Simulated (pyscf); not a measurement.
**Four-centre exchange: Cl–GeH: (SMILES [Cl][GeH]) [singlet] + H₂ (SMILES [H][H]) -> Cl–GeH: (SMILES [Cl][GeH]) [singlet] + H₂ (SMILES [H][H])**

Gas phase, singlet surface, charge 0. Bonds broken: Ge1–H4, H3–H5. Bonds formed: Ge1–H3, H4–H5. Optimised with ωB97X-D3(BJ)/def2-SVP in PySCF.

Transition state (Å):

```xyz
5

Ge     0.3203     0.6004     0.4140
Cl     1.7506     1.5987    -0.9392
H      0.5996    -0.9983    -0.2193
H     -0.8726     0.2949    -0.8205
H     -0.2061    -0.5730    -0.8230
```

One imaginary mode, 1551i cm⁻¹; descent along it reached the two sides named.

```
bond    change  reactant side (Å)  saddle  product side
------  ------  -----------------  ------  ------------
Ge1–H4  breaks              1.594   1.744         2.472
H3–H5   breaks              0.767   1.093         2.412
Ge1–H3   forms              2.468   1.742         1.594
H4–H5    forms              2.410   1.094         0.767
```

Electronic energies relative to the separated reactants (kJ/mol):

```json
[
 {"level": "ωB97X-D3(BJ)/def2-TZVP", "barrier": "65.7", "reaction energy": "0.0", "reverse barrier": "65.7"},
 {"level": "PBE/def2-TZVP", "barrier": "37.9", "reaction energy": "0.0", "reverse barrier": "37.9"},
 {"level": "r²SCAN/def2-TZVP", "barrier": "39.0", "reaction energy": "0.0", "reverse barrier": "39.0"},
 {"level": "B3LYP-D3(BJ)/def2-TZVP", "barrier": "62.5", "reaction energy": "0.0", "reverse barrier": "62.5"},
 {"level": "PBE0-D3(BJ)/def2-TZVP", "barrier": "43.6", "reaction energy": "0.0", "reverse barrier": "43.6"},
 {"level": "M06-2X/def2-TZVP", "barrier": "72.5", "reaction energy": "0.0", "reverse barrier": "72.5"},
 {"level": "ωB97M-D3(BJ)/def2-TZVP", "barrier": "64.2", "reaction energy": "0.0", "reverse barrier": "64.2"},
 {"level": "HF/def2-TZVP", "barrier": "126.4", "reaction energy": "0.0", "reverse barrier": "126.4"}
]
```

With ωB97M-D3(BJ)/def2-TZVP energies and thermal terms (ideal gas, 1 atm, RRHO with modes under 100 cm⁻¹ raised to 100, one conformer, R ln 2 for chiral ones without a mode under 150 cm⁻¹), in kJ/mol:

```tsv
T (K)	ΔH‡	ΔG‡	ΔH	ΔG
298	66.7	102.5	0.0	0.0
600	62.5	140.8	0.0	0.0
900	61.6	180.3	0.0	0.0
1200	62.3	219.7	0.0	0.0
```

At the saddle there is also a short Ge–H contact that neither side keeps. This is the saddle that the search found; another between the same sides may lie lower. Elements up to Kr have no core potential and no relativistic terms here.
